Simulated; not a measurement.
**The pair CHN···CHF₃: a pair, distance and angle**

A grid of calculations on the pair CHN···CHF₃, to see where the energy is lowest and how it rises around there.

Computed with an electronic-structure code. Level: RHF/def2-SVPD.

## (1) Where the work starts

8 atoms, charge 0, spin multiplicity 1.

Atoms are counted from 1 here; the program's logs count them from 0.

Bond lengths: C1–N2 1.164 Å, C1–H3 1.085 Å, F4–C5 1.355 Å, C5–F6 1.355 Å, C5–F7 1.355 Å, C5–H8 1.107 Å. Angles: N2–C1–H3 179.9°, F4–C5–F6 108.1°, F4–C5–F7 108.1°, F4–C5–H8 110.7°, F6–C5–F7 108.1°, F6–C5–H8 110.9°, F7–C5–H8 110.8°.

As a file:

| atom | x (Å) | y (Å) | z (Å) |
| --- | --- | --- | --- |
| C1 | -0.20311 | -0.10368 | -2.90139 |
| N2 | -0.13539 | -0.09633 | -1.73956 |
| H3 | -0.26587 | -0.10963 | -3.98491 |
| F4 | 1.19110 | 0.81548 | 1.97337 |
| C5 | 0.11470 | 0.05540 | 1.65889 |
| F6 | 0.26930 | -1.15718 | 2.24305 |
| F7 | -0.98541 | 0.64189 | 2.18918 |
| H8 | 0.01468 | -0.04594 | 0.56128 |

This geometry comes from a loose relaxation at PBE in a small basis, which is not shown.

## (2) The minimum at this level

The input, input.yaml:

```yaml
crystal:
  periodic: [false, false, false]
  atoms:
    - { symbol: C, position_ang: [-0.20311, -0.103683, -2.901392] }
    - { symbol: "N", position_ang: [-0.135395, -0.096333, -1.739564] }
    - { symbol: H, position_ang: [-0.265866, -0.109635, -3.984907] }
    - { symbol: F, position_ang: [1.191099, 0.815484, 1.973369] }
    - { symbol: C, position_ang: [0.114697, 0.055401, 1.658891] }
    - { symbol: F, position_ang: [0.269304, -1.15718, 2.24305] }
    - { symbol: F, position_ang: [-0.985408, 0.64189, 2.189177] }
    - { symbol: H, position_ang: [0.014679, -0.045944, 0.561276] }
basis:
  gaussian: { orbitals: def2-SVPD }
hamiltonian:
  xc: hf
output:
  forces: true
relax:
  f_tol: 0.003
  max_steps: 120
```

Run with:

```sh
$ dft run input.yaml --threads 1 --pin off --max-ram 2560MiB --backend cpu --events-out ev --progress --plain --runs-dir out
```

Output, cut to the lines that bear on the results:

```text
Warning: RAYON_NUM_THREADS=1 ignored (pool sized by the plan → 1); use --threads N
[...]
Functional definition: HF
[...]
1539 factors; integrals over basis functions are off by at most 3.9e-4 eV
[...]
mean field -11682.55420476 eV, -429.3259483051 hartree, gradient 4.1e-5 eV, S^2 0.000000; 0 other end points of the search recorded, 0 dependent functions left out
[...]
reference -11682.55420476 eV, -429.3259483051 hartree; 24, 24 occupied and 121, 121 virtual orbitals, 1539 factors
relax step   1: F+E_penalty+E_count = -11682.55420476 eV  Δ(F+E_penalty+E_count) = +0.000e0 eV  max|allowed force component| = 4.816e0 eV/Å  Δτ_max = 0.0000 Å  (41 SCF iters, accepted)
[...]
relax step   4: F+E_penalty+E_count = -11682.79092950 eV  Δ(F+E_penalty+E_count) = -1.487e-3 eV  max|allowed force component| = 9.964e-2 eV/Å  Δτ_max = 0.0652 Å  (39 SCF iters, accepted)
[...]
relax step   5: F+E_penalty+E_count = -11682.79106665 eV  Δ(F+E_penalty+E_count) = -1.371e-4 eV  max|allowed force component| = 2.559e-3 eV/Å  Δτ_max = 0.0141 Å  (39 SCF iters, accepted)
1539 factors; integrals over basis functions are off by at most 3.0e-4 eV
[...]
mean field -11682.79106665 eV, -429.3346528191 hartree, gradient 2.1e-5 eV, S^2 0.000000; 1 other end points of the search recorded, 0 dependent functions left out
[...]
reference -11682.79106665 eV, -429.3346528191 hartree; 24, 24 occupied and 121, 121 virtual orbitals, 1539 factors
Total energy: -11682.79106665 eV, -429.3346528191 hartree
Atom 0 at    -0.208986    -0.107754    -2.979149 Å, force     0.000118    -0.000059     0.000793 eV/Å
Atom 1 at    -0.142237    -0.099536    -1.851254 Å, force    -0.000116    -0.000066    -0.000752 eV/Å
Atom 2 at    -0.271889    -0.115130    -4.045087 Å, force    -0.000279    -0.000618     0.000364 eV/Å
Atom 3 at     1.163934     0.795049     2.022721 Å, force    -0.000960    -0.000591     0.001141 eV/Å
Atom 4 at     0.118922     0.058724     1.712209 Å, force     0.000608     0.001440     0.001476 eV/Å
Atom 5 at     0.267562    -1.121804     2.273495 Å, force    -0.000209    -0.000049    -0.002559 eV/Å
Atom 6 at    -0.950428     0.625991     2.227385 Å, force     0.000698    -0.000320    -0.000630 eV/Å
Atom 7 at     0.023121    -0.035540     0.639581 Å, force     0.000140     0.000263     0.000167 eV/Å
Dipole moment:    -0.081741    -0.042310    -1.167555 e Å
```

It took 52 s on 1 thread of Arm Neoverse N1, shared host; peak memory 0.34 GiB.

Along the way:

| step | energy from step 1 (eV) | largest force component (eV/Å) |
| --- | --- | --- |
| 1 | 0.0000 | 4.8163 |
| 2 | -0.2129 | 1.4362 |
| 3 | -0.2352 | 0.1816 |
| 4 | -0.2367 | 0.0996 |
| 5 | -0.2369 | 0.0026 |

Close pairs (by a distance rule), those that changed most:

| bond | before (Å) | after (Å) | change (Å) |
| --- | --- | --- | --- |
| C5–F6 | 1.355 | 1.316 | -0.039 |
| C5–F7 | 1.355 | 1.316 | -0.039 |
| F4–C5 | 1.355 | 1.316 | -0.039 |
| C1–N2 | 1.164 | 1.130 | -0.034 |
| C5–H8 | 1.107 | 1.081 | -0.026 |
| C1–H3 | 1.085 | 1.068 | -0.018 |

## (3) Reference: CHF₃ by itself, as typed

The input, input.yaml:

```yaml
crystal:
  periodic: [false, false, false]
  atoms:
    - { symbol: F, position_ang: [1.163934, 0.795049, 2.022721] }
    - { symbol: C, position_ang: [0.118922, 0.058724, 1.712209] }
    - { symbol: F, position_ang: [0.267562, -1.121804, 2.273495] }
    - { symbol: F, position_ang: [-0.950428, 0.625991, 2.227385] }
    - { symbol: H, position_ang: [0.023121, -0.03554, 0.639581] }
basis:
  gaussian: { orbitals: def2-SVPD }
hamiltonian:
  xc: hf
output:
  forces: true
```

Run with:

```sh
$ dft run input.yaml --threads 1 --pin off --max-ram 2560MiB --backend cpu --events-out ev --progress --plain --runs-dir out
```

Output, cut to the lines that bear on the results:

```text
Warning: RAYON_NUM_THREADS=1 ignored (pool sized by the plan → 1); use --threads N
[...]
Functional definition: HF
[...]
944 factors; integrals over basis functions are off by at most 1.0e-3 eV
[...]
mean field -9157.28280866 eV, -336.5239361891 hartree, gradient 3.6e-5 eV, S^2 0.000000; 0 other end points of the search recorded, 0 dependent functions left out
[...]
reference -9157.28280866 eV, -336.5239361891 hartree; 17, 17 occupied and 80, 80 virtual orbitals, 944 factors
Total energy: -9157.28280866 eV, -336.5239361891 hartree
Atom 0 at     1.163934     0.795049     2.022721 Å, force    -0.098062    -0.071552    -0.125306 eV/Å
Atom 1 at     0.118922     0.058724     1.712209 Å, force     0.046856     0.048878     0.509333 eV/Å
Atom 2 at     0.267562    -1.121804     2.273495 Å, force    -0.022730     0.095932    -0.157712 eV/Å
Atom 3 at    -0.950428     0.625991     2.227385 Å, force     0.083996    -0.058260    -0.147463 eV/Å
Atom 4 at     0.023121    -0.035540     0.639581 Å, force    -0.010060    -0.014997    -0.078853 eV/Å
Dipole moment:    -0.033889    -0.033521    -0.378382 e Å
```

It took 2.1 s on 1 thread of Arm Neoverse N1, shared host; peak memory 0.15 GiB.

## (4) The part CHN alone, at the geometry typed

The input, input.yaml:

```yaml
crystal:
  periodic: [false, false, false]
  atoms:
    - { symbol: C, position_ang: [-0.208986, -0.107754, -2.979149] }
    - { symbol: "N", position_ang: [-0.142237, -0.099536, -1.851254] }
    - { symbol: H, position_ang: [-0.271889, -0.11513, -4.045087] }
basis:
  gaussian: { orbitals: def2-SVPD }
hamiltonian:
  xc: hf
output:
  forces: true
```

Run with:

```sh
$ dft run input.yaml --threads 1 --pin off --max-ram 2560MiB --backend cpu --events-out ev --progress --plain --runs-dir out
```

Output, cut to the lines that bear on the results:

```text
Warning: RAYON_NUM_THREADS=1 ignored (pool sized by the plan → 1); use --threads N
[...]
Functional definition: HF
[...]
479 factors; integrals over basis functions are off by at most 8.6e-4 eV
[...]
mean field -2525.34736272 eV, -92.8048038381 hartree, gradient 1.8e-5 eV, S^2 0.000000; 0 other end points of the search recorded, 0 dependent functions left out
[...]
reference -2525.34736272 eV, -92.8048038381 hartree; 7, 7 occupied and 41, 41 virtual orbitals, 479 factors
Total energy: -2525.34736272 eV, -92.8048038381 hartree
Atom 0 at    -0.208986    -0.107754    -2.979149 Å, force    -0.007522     0.000499    -0.138831 eV/Å
Atom 1 at    -0.142237    -0.099536    -1.851254 Å, force     0.007572     0.000241     0.133638 eV/Å
Atom 2 at    -0.271889    -0.115130    -4.045087 Å, force    -0.000050    -0.000740     0.005193 eV/Å
Dipole moment:    -0.040257    -0.004863    -0.681008 e Å
```

Wall time 0.48 s (1 thread of Arm Neoverse N1, shared host); peak memory 0.071 GiB.

## (5) Plan of the scan

- distance C5···N2: 15 values from 3.004 to 5.604 Å
- turn of C1, N2, H3 about C5: 15 values from −60.0 to 60.0 °

Nothing else is relaxed (both partners rigid). Energies count from the two partners far apart, frozen as in the relaxed pair, each in its own basis (no counterpoise correction). Points are written as (first, second).

Below, 3 of the grid's runs; all are launched alike.

## (6) Grid point (3.989 Å, 42.9°)

The input, input.yaml:

```yaml
crystal:
  periodic: [false, false, false]
  atoms:
    - { symbol: C, position_ang: [-3.533464, 0.68743, -1.817786] }
    - { symbol: "N", position_ang: [-2.738435, 0.516068, -1.033418] }
    - { symbol: H, position_ang: [-4.284651, 0.849767, -2.559137] }
    - { symbol: F, position_ang: [1.163934, 0.795049, 2.022721] }
    - { symbol: C, position_ang: [0.118922, 0.058724, 1.712209] }
    - { symbol: F, position_ang: [0.267562, -1.121804, 2.273495] }
    - { symbol: F, position_ang: [-0.950428, 0.625991, 2.227385] }
    - { symbol: H, position_ang: [0.023121, -0.03554, 0.639581] }
basis:
  gaussian: { orbitals: def2-SVPD }
hamiltonian:
  xc: hf
output:
  forces: true
```

Run with:

```sh
$ dft run input.yaml --threads 1 --pin off --max-ram 2560MiB --backend cpu --events-out ev --progress --plain --runs-dir out
```

Output, cut to the lines that bear on the results:

```text
Warning: RAYON_NUM_THREADS=1 ignored (pool sized by the plan → 1); use --threads N
[...]
Functional definition: HF
[...]
1423 factors; integrals over basis functions are off by at most 1.0e-3 eV
[...]
mean field -11682.71487606 eV, -429.3318528667 hartree, gradient 4.3e-5 eV, S^2 0.000000; 0 other end points of the search recorded, 0 dependent functions left out
[...]
reference -11682.71487606 eV, -429.3318528667 hartree; 24, 24 occupied and 121, 121 virtual orbitals, 1423 factors
Total energy: -11682.71487606 eV, -429.3318528667 hartree
Atom 0 at    -3.533464     0.687430    -1.817786 Å, force    -0.062095     0.017323    -0.048416 eV/Å
Atom 1 at    -2.738435     0.516068    -1.033418 Å, force     0.130701    -0.036745     0.055060 eV/Å
Atom 2 at    -4.284651     0.849767    -2.559137 Å, force    -0.004132     0.000950     0.008212 eV/Å
Atom 3 at     1.163934     0.795049     2.022721 Å, force    -0.011117    -0.029293    -0.061823 eV/Å
Atom 4 at     0.118922     0.058724     1.712209 Å, force    -0.156714     0.088209     0.299465 eV/Å
Atom 5 at     0.267562    -1.121804     2.273495 Å, force     0.008687     0.033785    -0.087730 eV/Å
Atom 6 at    -0.950428     0.625991     2.227385 Å, force     0.155944    -0.076215    -0.106817 eV/Å
Atom 7 at     0.023121    -0.035540     0.639581 Å, force    -0.061274     0.001988    -0.057951 eV/Å
Dipole moment:    -0.557608     0.078623    -0.884912 e Å
```

Wall time 6.7 s (1 thread of Arm Neoverse N1, shared host); peak memory 0.29 GiB.

Energy on the map's scale: −8.2 kJ/mol.

## (7) The run at (5.348 Å, −8.6°)

Changes to input.yaml since step 6:

```diff
@@ -3,5 +3,5 @@
   atoms:
-    - { symbol: C, position_ang: [-3.533464, 0.68743, -1.817786] }
-    - { symbol: "N", position_ang: [-2.738435, 0.516068, -1.033418] }
-    - { symbol: H, position_ang: [-4.284651, 0.849767, -2.559137] }
+    - { symbol: C, position_ang: [0.607404, -0.391594, -4.730795] }
+    - { symbol: "N", position_ang: [0.5093, -0.347611, -3.606023] }
+    - { symbol: H, position_ang: [0.700295, -0.432768, -5.793768] }
     - { symbol: F, position_ang: [1.163934, 0.795049, 2.022721] }
```

Run with:

```sh
$ dft run input.yaml --threads 1 --pin off --max-ram 2560MiB --backend cpu --events-out ev --progress --plain --runs-dir out
```

Output, cut to the lines that bear on the results:

```text
Warning: RAYON_NUM_THREADS=1 ignored (pool sized by the plan → 1); use --threads N
[...]
Functional definition: HF
[...]
1423 factors; integrals over basis functions are off by at most 1.0e-3 eV
[...]
mean field -11682.67981738 eV, -429.3305644838 hartree, gradient 4.4e-5 eV, S^2 0.000000; 0 other end points of the search recorded, 0 dependent functions left out
[...]
reference -11682.67981738 eV, -429.3305644838 hartree; 24, 24 occupied and 121, 121 virtual orbitals, 1423 factors
Total energy: -11682.67981738 eV, -429.3305644838 hartree
Atom 0 at     0.607404    -0.391594    -4.730795 Å, force     0.009544    -0.002086    -0.098147 eV/Å
Atom 1 at     0.509300    -0.347611    -3.606023 Å, force    -0.015806     0.005681     0.133346 eV/Å
Atom 2 at     0.700295    -0.432768    -5.793768 Å, force     0.000727    -0.001085    -0.001777 eV/Å
Atom 3 at     1.163934     0.795049     2.022721 Å, force    -0.083233    -0.058167    -0.090824 eV/Å
Atom 4 at     0.118922     0.058724     1.712209 Å, force     0.050267     0.036315     0.366204 eV/Å
Atom 5 at     0.267562    -1.121804     2.273495 Å, force    -0.020389     0.077608    -0.117899 eV/Å
Atom 6 at    -0.950428     0.625991     2.227385 Å, force     0.060361    -0.043171    -0.106380 eV/Å
Atom 7 at     0.023121    -0.035540     0.639581 Å, force    -0.001470    -0.015095    -0.084522 eV/Å
Dipole moment:     0.028263    -0.062154    -1.087970 e Å
```

Wall time 5.9 s (1 thread of Arm Neoverse N1, shared host); peak memory 0.27 GiB.

On the map this point reads −4.8 kJ/mol.

## (8) Grid point (3.619 Å, 0.0°)

Changes to input.yaml since step 7:

```diff
@@ -3,5 +3,5 @@
   atoms:
-    - { symbol: C, position_ang: [0.607404, -0.391594, -4.730795] }
-    - { symbol: "N", position_ang: [0.5093, -0.347611, -3.606023] }
-    - { symbol: H, position_ang: [0.700295, -0.432768, -5.793768] }
+    - { symbol: C, position_ang: [-0.212088, -0.109634, -3.02147] }
+    - { symbol: "N", position_ang: [-0.145338, -0.101415, -1.893575] }
+    - { symbol: H, position_ang: [-0.274991, -0.11701, -4.087409] }
     - { symbol: F, position_ang: [1.163934, 0.795049, 2.022721] }
```

Run with:

```sh
$ dft run input.yaml --threads 1 --pin off --max-ram 2560MiB --backend cpu --events-out ev --progress --plain --runs-dir out
```

Output, cut to the lines that bear on the results:

```text
Warning: RAYON_NUM_THREADS=1 ignored (pool sized by the plan → 1); use --threads N
[...]
Functional definition: HF
[...]
1423 factors; integrals over basis functions are off by at most 1.0e-3 eV
[...]
mean field -11682.79067430 eV, -429.3346384005 hartree, gradient 4.0e-5 eV, S^2 0.000000; 0 other end points of the search recorded, 0 dependent functions left out
[...]
reference -11682.79067430 eV, -429.3346384005 hartree; 24, 24 occupied and 121, 121 virtual orbitals, 1423 factors
Total energy: -11682.79067430 eV, -429.3346384005 hartree
Atom 0 at    -0.212088    -0.109634    -3.021470 Å, force     0.000116    -0.000039     0.000610 eV/Å
Atom 1 at    -0.145338    -0.101415    -1.893575 Å, force     0.000931     0.000407     0.014491 eV/Å
Atom 2 at    -0.274991    -0.117010    -4.087409 Å, force    -0.000259    -0.000619     0.000766 eV/Å
Atom 3 at     1.163934     0.795049     2.022721 Å, force    -0.006061    -0.004354    -0.004152 eV/Å
Atom 4 at     0.118922     0.058724     1.712209 Å, force     0.002448     0.003682     0.019293 eV/Å
Atom 5 at     0.267562    -1.121804     2.273495 Å, force    -0.001352     0.005186    -0.009558 eV/Å
Atom 6 at    -0.950428     0.625991     2.227385 Å, force     0.005278    -0.003420    -0.007078 eV/Å
Atom 7 at     0.023121    -0.035540     0.639581 Å, force    -0.001101    -0.000843    -0.014371 eV/Å
Dipole moment:    -0.081457    -0.042157    -1.163536 e Å
```

It took 6.4 s on 1 thread of Arm Neoverse N1, shared host; peak memory 0.29 GiB.

That is −15.5 kJ/mol from the zero.

## (9) The map

225 points were computed. Energies in kJ/mol, from the two partners far apart, frozen as in the relaxed pair, each in its own basis (no counterpoise correction):

```csv
"turn of C1, N2, H3 about C5 (°) ↓, distance C5···N2 (Å) →",3.004,3.069,3.175,3.305,3.454,3.619,3.798,3.989,4.192,4.405,4.628,4.859,5.100,5.348,5.604
60.0,16.0,11.1,5.1,0.4,−2.6,−4.2,−4.7,−4.6,−4.1,−3.6,−3.1,−2.6,−2.2,−1.9,−1.6
51.4,2.2,−0.7,−3.9,−6.3,−7.4,−7.6,−7.2,−6.5,−5.6,−4.8,−4.1,−3.5,−3.0,−2.5,−2.1
42.9,−3.9,−6.1,−8.5,−10.0,−10.4,−10.1,−9.2,−8.2,−7.1,−6.0,−5.1,−4.3,−3.7,−3.1,−2.6
34.3,−5.2,−7.6,−10.2,−11.9,−12.3,−11.9,−11.0,−9.7,−8.4,−7.2,−6.1,−5.1,−4.3,−3.6,−3.1
25.7,−4.0,−7.1,−10.5,−12.7,−13.6,−13.4,−12.5,−11.1,−9.7,−8.2,−7.0,−5.8,−4.9,−4.1,−3.5
17.1,−2.1,−5.9,−10.2,−13.2,−14.5,−14.6,−13.7,−12.3,−10.7,−9.1,−7.7,−6.4,−5.4,−4.5,−3.8
8.6,−0.6,−5.0,−9.9,−13.4,−15.0,−15.3,−14.5,−13.2,−11.5,−9.8,−8.2,−6.9,−5.7,−4.8,−4.1
0.0,0.0,−4.6,−9.8,−13.4,−15.2,−15.5,−14.8,−13.5,−11.8,−10.0,−8.4,−7.0,−5.8,−4.9,−4.1
−8.6,−0.7,−5.1,−10.0,−13.4,−15.0,−15.3,−14.5,−13.1,−11.5,−9.8,−8.2,−6.8,−5.7,−4.8,−4.0
−17.1,−2.4,−6.2,−10.4,−13.3,−14.6,−14.6,−13.7,−12.3,−10.7,−9.1,−7.7,−6.4,−5.4,−4.5,−3.8
−25.7,−4.7,−7.7,−11.0,−13.1,−13.9,−13.6,−12.6,−11.3,−9.7,−8.3,−7.0,−5.8,−4.9,−4.1,−3.5
−34.3,−6.8,−9.0,−11.3,−12.7,−13.0,−12.5,−11.4,−10.1,−8.7,−7.4,−6.2,−5.2,−4.3,−3.7,−3.1
−42.9,−7.9,−9.5,−11.0,−11.9,−11.8,−11.1,−10.1,−8.8,−7.6,−6.4,−5.4,−4.5,−3.7,−3.1,−2.7
−51.4,−7.1,−8.4,−9.7,−10.4,−10.3,−9.6,−8.6,−7.5,−6.4,−5.4,−4.5,−3.8,−3.1,−2.6,−2.2
−60.0,−3.9,−5.4,−7.0,−8.0,−8.2,−7.8,−7.1,−6.2,−5.3,−4.4,−3.7,−3.0,−2.5,−2.1,−1.7
```

On the same grid, largest force on an atom (eV/Å):

```tsv
turn of C1, N2, H3 about C5 (°) ↓, distance C5···N2 (Å) →	3.004	3.069	3.175	3.305	3.454	3.619	3.798	3.989	4.192	4.405	4.628	4.859	5.100	5.348	5.604
60.0	1.13	0.96	0.75	0.59	0.57	0.54	0.52	0.50	0.49	0.49	0.48	0.48	0.48	0.48	0.48
51.4	0.59	0.52	0.43	0.44	0.43	0.43	0.43	0.43	0.43	0.43	0.44	0.45	0.45	0.46	0.46
42.9	0.37	0.28	0.26	0.28	0.30	0.32	0.33	0.35	0.37	0.38	0.40	0.41	0.42	0.43	0.44
34.3	0.41	0.30	0.17	0.15	0.18	0.21	0.25	0.28	0.31	0.34	0.36	0.38	0.40	0.41	0.42
25.7	0.54	0.40	0.23	0.13	0.10	0.12	0.18	0.22	0.26	0.30	0.33	0.35	0.38	0.39	0.41
17.1	0.68	0.52	0.31	0.15	0.09	0.07	0.12	0.18	0.23	0.27	0.30	0.33	0.36	0.38	0.40
8.6	0.79	0.60	0.37	0.19	0.07	0.04	0.10	0.15	0.20	0.25	0.29	0.32	0.35	0.37	0.39
0.0	0.82	0.63	0.39	0.19	0.06	0.02	0.09	0.15	0.20	0.24	0.28	0.32	0.34	0.37	0.39
−8.6	0.78	0.60	0.37	0.18	0.07	0.04	0.10	0.16	0.21	0.25	0.29	0.32	0.35	0.37	0.39
−17.1	0.67	0.50	0.31	0.15	0.08	0.07	0.13	0.18	0.23	0.27	0.30	0.33	0.36	0.38	0.40
−25.7	0.51	0.38	0.22	0.13	0.08	0.12	0.17	0.22	0.26	0.30	0.33	0.35	0.37	0.39	0.41
−34.3	0.36	0.26	0.15	0.10	0.14	0.18	0.23	0.27	0.30	0.33	0.36	0.38	0.39	0.41	0.42
−42.9	0.26	0.18	0.16	0.20	0.23	0.27	0.30	0.32	0.35	0.37	0.39	0.40	0.42	0.43	0.44
−51.4	0.25	0.27	0.30	0.32	0.34	0.35	0.37	0.38	0.40	0.41	0.42	0.43	0.44	0.45	0.46
−60.0	0.42	0.43	0.44	0.44	0.44	0.44	0.44	0.45	0.45	0.45	0.46	0.46	0.47	0.47	0.47
```

## (10) Outcome

```
                       quantity                                                                          value
                   lowest point                                                  (3.619 Å, 0.0°), −15.5 kJ/mol
         highest computed point                                 (3.004 Å, 60.0°), 31.5 kJ/mol above the lowest
largest force on an atom (eV/Å)  0.02 at (3.619 Å, 0.0°) to 1.13 at (3.004 Å, 60.0°); 0.02 at the lowest point
        time for the whole task                                                27 min on 1 thread, shared host
```

In words: The lowest computed point is at (3.619 Å, 0.0°), −15.5 kJ/mol from the two partners far apart, frozen as in the relaxed pair, each in its own basis (no counterpoise correction). The grid is coarse, so the lowest point of the scanned range may lie between grid points; coordinates that were held can hide deeper minima. The grid shows no well of another kind. The highest computed point, (3.004 Å, 60.0°), lies 31.5 kJ/mol above the lowest. Round the minimum the two coordinates are nearly uncoupled. No counterpoise correction was made, so wells between separate parts tend to come out somewhat too deep.
